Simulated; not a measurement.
# A rate constant, worked out

An elementary step of CH₃FOS, closed shell (CH₂OS ([OH][CH][S]) + HF → CH₂OS ([O][CH][SH]) + HF; H–O, H–F broken or loosened, H–F, S–H formed or tightened). The start structure is the complex of the reactants, bound by 0.41 eV, and the electronic barrier above it is 0.545 eV by CCSD(T) at an estimated basis limit (MP2 extrapolated from triple and quadruple zeta, plus CCSD(T) − MP2 in triple zeta). Basis: def2-TZVPP and def2-QZVPP; cores frozen in the correlated methods. Extrapolation: Hartree–Fock as exp(−7.88 √X), correlation as X^−2.97. Harmonic wavenumbers at PBE0-D4/def2-TZVP, in cm⁻¹:

Start: 198, 206, 244, 523, 677, 849, 884, 962, 1017, 1304, 1408, 1513, 3149, 3195, 3440.

Saddle: 1252i, 294, 444, 510, 698, 889, 908, 971, 1266, 1365, 1404, 1577, 1729, 1743, 3124.

Task: Work out the transition-state-theory rate constant at 300 K from these numbers alone (harmonic vibrations; rotation, path degeneracy and anharmonicity left out), and the Wigner tunnelling factor. Use 1 cm⁻¹ = 1.2398 × 10⁻⁴ eV and k_B = 8.617 × 10⁻⁵ eV/K.

Result: Zero-point energies, half the sums: start 19569/2 cm⁻¹ = 1.2131 eV; saddle, real modes only, 16922/2 cm⁻¹ = 1.0490 eV.
Barrier with zero-point energy: 0.545 + 1.0490 − 1.2131 = 0.3809 eV.
k_BT = 0.02585 eV, so the barrier is 14.73 k_BT.
Vibrational partition functions from the zero-point level, ln q = −Σ ln(1 − exp(−hν/k_BT)): start 1.504, saddle 0.576.
k = (k_BT/h) exp(ln q‡ − ln q) exp(−E0/k_BT), with log₁₀(k_BT/h in s⁻¹) = 12.80: log₁₀ k = 12.80 + (-0.928 − 14.73)/2.3026 = 6.00, so k ≈ 1 × 10^(6) s⁻¹.
Wigner factor: 1 + (hν‡/k_BT)²/24 = 1 + (6.00)²/24 = 2.50, too large for this simple formula to be trusted. A change of 1 kcal/mol (0.043 eV) in the barrier would change k by a factor of 5.4 at this temperature.

T1 diagnostic: at most 0.019.

Labels in which every atom is bracketed show which atoms are joined, not bond orders.

For scale, one of the runs: CCSD(T)/def2-TZVPP, 177 basis functions, launched by `dft run in.yaml --threads 2 --pin off --events-out ev --progress --plain --max-ram 4352MiB`. The run took 20 s on 2 CPU threads of an AMD EPYC 9R45 (shared host), with 1.7 GiB of host memory at its peak.
